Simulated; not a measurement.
Task: Name a neutral molecule of C, N and H with HOMO energy (PBE/def2-TZVPP) between -5.50 and -5.20 eV and HOMO energy (ωB97M-V/def2-TZVPP) between -9.35 and -9.05 eV (PBE0-D4/def2-TZVP geometry).

Result: `CC(C)N` (-5.34 eV, -9.25 eV); CH₃NH₂ (-5.27 eV, -9.22 eV); `CC(C)(C)N` (-5.36 eV, -9.26 eV). Other molecules can fit too; these were computed, each in one conformer that needn't be the lowest.

Wall times of runs on species here: PBE0-D4/def2-TZVP vibrational analysis (3 runs), 25 s to 5.1 min each. They ran on 2 to 4 threads of Arm Neoverse V2 (where recorded). Some shared hosts; development build.
